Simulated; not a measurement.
Input file:

```yaml
crystal:
  periodic: [false, false, false]
  atoms:
    - {symbol: Si, position_ang: [0.000000, 0.000000, 0.000000]}
    - {symbol: As, position_ang: [0.000000, 0.000000, 2.621000]}
basis:
  gaussian: {orbitals: cc-pVDZ}
total_charge: 1
magnetization: {spin_polarized: false}
correlation: {method: ccsdtq, electrons: outside_noble_gas}
```

```sh
$ dft run in.yaml --threads 1 --pin off --events-out ev --progress --plain --max-ram 2393MiB
```

Output:

```
849 factors; integrals over basis functions are off by at most 2.0e-7 eV
mean field evaluation 1: about -68645.5532 eV, gradient 1.2e1 eV
mean field evaluation 2: about -68645.6118 eV, gradient 1.2e1 eV
mean field evaluation 4: about -68646.4610 eV, gradient 1.2e0 eV
mean field evaluation 8: about -68646.4867 eV, gradient 8.9e-2 eV
mean field evaluation 16: about -68645.5529 eV, gradient 1.2e1 eV
mean field evaluation 32: about -68643.3383 eV, gradient 6.1e0 eV
mean field evaluation 64: about -68643.7390 eV, gradient 1.7e-2 eV
mean field evaluation 96: about -68646.4870 eV, gradient 1.3e-5 eV
mean field evaluation 128: about -68646.4676 eV, gradient 9.1e-1 eV
mean field evaluation 160: about -68646.4865 eV, gradient 1.2e-1 eV
...
cycle  33  -5.41095398 eV  change   -3.4e-7 eV  update   4.1e-6
cycle  34  -5.41095446 eV  change   -4.8e-7 eV  update   3.5e-6
cycle  35  -5.41095422 eV  change    2.4e-7 eV  update   3.2e-6
cycle  36  -5.41095256 eV  change    1.7e-6 eV  update   2.4e-6
cycle  37  -5.41095159 eV  change    9.7e-7 eV  update   1.5e-6
cycle  38  -5.41095099 eV  change    6.0e-7 eV  update   8.5e-7
cycle  39  -5.41095002 eV  change    9.7e-7 eV  update   5.5e-7
cycle  40  -5.41094986 eV  change    1.6e-7 eV  update   5.2e-7
cycle  41  -5.41094983 eV  change    3.8e-8 eV  update   4.7e-7
cycle  42  -5.41095016 eV  change   -3.3e-7 eV  update   3.0e-7
WARN: these amplitudes may be one of several solutions (largest doubles amplitude 0.92, level shift 0.00 eV)
Total energy: -68651.89792810 eV, -2522.9107149300 hartree
```

Ran on 1 thread of Arm Neoverse V2, shared host: 48 s wall, 0.26 GiB peak host memory.
